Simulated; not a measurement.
Geometry (Å), basis def2-TZVP:
```xyz
2

N      0.04465    -0.05408    -0.65638
O     -0.01446     0.04476     0.63334
```

Output of a run of the program:

```
WARN dft: RAYON_NUM_THREADS=1 ignored (pool sized by the plan → 1); use --threads N
Functional definition: B3LYP
integrals: 0.01 GiB planned
306 factors; their error is unknown
mean field: 0.13 GiB planned
mean field evaluation 1: about -3532.9537 eV, gradient 2.8e1 eV
mean field evaluation 2: about -3524.6403 eV, gradient 6.0e1 eV
mean field evaluation 4: about -3535.9725 eV, gradient 3.8e0 eV
mean field evaluation 8: about -3536.0382 eV, gradient 1.6e-1 eV
mean field evaluation 16: about -3536.0382 eV, gradient 9.6e-6 eV
mean field -3536.03821173 eV, -129.9470074684 hartree, gradient 9.6e-6 eV, S^2 2.010240; 0 other end points of the search recorded, 0 dependent functions left out
the calculation of the forces begins
reference -3536.03833847 eV, -129.9470121257 hartree; 9, 7 occupied and 53, 55 virtual orbitals, 306 factors
relax step   1: F+E_penalty+E_count = -3536.05397987 eV  Δ(F+E_penalty+E_count) = +0.000e0 eV  max|allowed force component| = 1.450e0 eV/Å  Δτ_max = 0.0000 Å  (27 SCF iters, accepted)
these checks for a lower state are left out or cut short: starts, cluster_reference, orbital_swaps, neighbouring_geometries, increment
integrals: 0.01 GiB planned
306 factors; their error is unknown
mean field: 0.13 GiB planned
mean field -3536.05637351 eV, -129.9476749015 hartree, gradient 1.5e-5 eV, S^2 2.009973; 0 other end points of the search recorded, 0 dependent functions left out
the calculation of the forces begins
reference -3536.05650048 eV, -129.9476795674 hartree; 9, 7 occupied and 53, 55 virtual orbitals, 306 factors
relax step   2: F+E_penalty+E_count = -3536.07214383 eV  Δ(F+E_penalty+E_count) = -1.816e-2 eV  max|allowed force component| = 5.733e-1 eV/Å  Δτ_max = 0.0089 Å  (31 SCF iters, accepted)
these checks for a lower state are left out or cut short: starts, cluster_reference, orbital_swaps, neighbouring_geometries, increment
integrals: 0.01 GiB planned
306 factors; their error is unknown
mean field: 0.13 GiB planned
mean field evaluation 32: about -3536.0594 eV, gradient 1.5e-5 eV
mean field -3536.05941970 eV, -129.9477868470 hartree, gradient 1.5e-5 eV, S^2 2.009797; 0 other end points of the search recorded, 0 dependent functions left out
the calculation of the forces begins
reference -3536.05954686 eV, -129.9477915197 hartree; 9, 7 occupied and 53, 55 virtual orbitals, 306 factors
relax step   3: F+E_penalty+E_count = -3536.07519138 eV  Δ(F+E_penalty+E_count) = -3.048e-3 eV  max|allowed force component| = 4.496e-2 eV/Å  Δτ_max = 0.0057 Å  (32 SCF iters, accepted)
these checks for a lower state are left out or cut short: starts, cluster_reference, orbital_swaps, neighbouring_geometries, increment
integrals: 0.01 GiB planned
306 factors; their error is unknown
mean field: 0.13 GiB planned
mean field -3536.05943771 eV, -129.9477875088 hartree, gradient 1.4e-5 eV, S^2 2.009810; 0 other end points of the search recorded, 0 dependent functions left out
the calculation of the forces begins
reference -3536.05956485 eV, -129.9477921810 hartree; 9, 7 occupied and 53, 55 virtual orbitals, 306 factors
relax step   4: F+E_penalty+E_count = -3536.07520929 eV  Δ(F+E_penalty+E_count) = -1.791e-5 eV  max|allowed force component| = 9.668e-4 eV/Å  Δτ_max = 0.0004 Å  (33 SCF iters, accepted)
integrals: 0.01 GiB planned
306 factors; their error is unknown
mean field: 0.13 GiB planned
mean field -3536.05943771 eV, -129.9477875088 hartree, gradient 1.4e-5 eV, S^2 2.009810; 1 other end points of the search recorded, 0 dependent functions left out
the calculation of the forces begins
reference -3536.05956485 eV, -129.9477921810 hartree; 9, 7 occupied and 53, 55 virtual orbitals, 306 factors
Total energy: -3536.07533643 eV, -129.9483717758 hartree
Atom 0 at     0.044007    -0.052998    -0.642319 Å, force    -0.000044     0.000074     0.000967 eV/Å
Atom 1 at    -0.013817     0.043677     0.619282 Å, force     0.000044    -0.000074    -0.000967 eV/Å
Dipole moment:    -0.007504     0.012545     0.163717 e Å
```

Write an input that produces this run.

One answer among several that fit: 
Input:
```yaml
crystal:
  periodic: [false, false, false]
  atoms:
    - {symbol: N, position_ang: [0.04465128, -0.05407571, -0.65638131]}
    - {symbol: O, position_ang: [-0.01446196, 0.04475501, 0.63334392]}
basis:
  gaussian:
    orbitals: def2-TZVP
hamiltonian:
  xc: b3lyp
  dispersion: d3bj
total_charge: -1
magnetization: {spin_polarized: true, initial_magnetization: 2}
relax: {f_tol: 0.002, max_steps: 150}
```
